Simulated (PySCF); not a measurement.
Compound: C5H8O.
SMILES with atom numbers: `[CH2:1]1[CH2:2][C@@H:3]2[O:4][C@@H:5]2[CH2:6]1` (hydrogens: H7, H8 on C1; H9, H10 on C2; H11 on C3; H12 on C5; H13, H14 on C6)

Structure used (GFN2-xTB), in Å, numbered top down from 1:
```
atom  x, y, z in Å
C1     0.681   -0.964    0.194
C2     1.114    0.500    0.373
C3    -0.194    1.261    0.324
O4    -1.231    0.700    1.079
C5    -1.216    0.414   -0.292
C6    -0.597   -0.919   -0.659
H7     0.443   -1.387    1.170
H8     1.461   -1.569   -0.265
H9     1.744    0.833   -0.453
H10    1.650    0.656    1.308
H11   -0.192    2.341    0.242
H12   -2.041    0.807   -0.872
H13   -0.364   -0.916   -1.725
H14   -1.259   -1.757   -0.445
```

The closed-shell ground state was solved at several levels (PySCF, density fitting, gas phase, non-relativistic).

```
          level  basis functions  total energy (Eh)  HOMO (eV)  LUMO (eV)  gap (eV)  dipole (D)
 PBE0/def2-SVPD              187          -270.0427      -7.62       0.83      8.45        1.95
B3LYP/def2-SVPD              187          -270.3507      -7.37       0.52      7.89        1.97
```

**Question.** What might PBE0/pcSseg-1 (142 basis functions) give for the same quantities?

**Answer.** Total energy -270.1887 Eh, HOMO -7.54 eV, LUMO 1.57 eV, gap 9.11 eV, dipole 1.95 D.

**Question.** Over all these levels, which gives the widest orbital gap and which the narrowest?

**Answer.** PBE0/pcSseg-1 (global hybrid, 25 % exact exchange) has the widest, 9.11 eV, and B3LYP/def2-SVPD (global hybrid, 20 % exact exchange) the narrowest, 7.89 eV. Functional and basis both differ between the two, so the spread mixes both effects.

**Question.** How far do the dipole and the HOMO energy spread over the levels?

**Answer.** The dipole runs from 1.95 to 1.97 D (mean 1.96 D) and the HOMO from -7.62 to -7.37 eV.

One conformer stands for the species.

Wall time of the runs with 14 atoms in the input: PBE0/pcSseg-1 NMR shielding, 13 s on one thread of Intel Xeon 6975P-C; TDDFT PBE0/def2-SVPD, 20 s on one thread of Intel Xeon 6975P-C; TDDFT B3LYP/def2-SVPD, 21 s on one thread (processor not recorded). The times give a sense of scale, and aren't a controlled comparison. Some hosts were shared with other jobs.
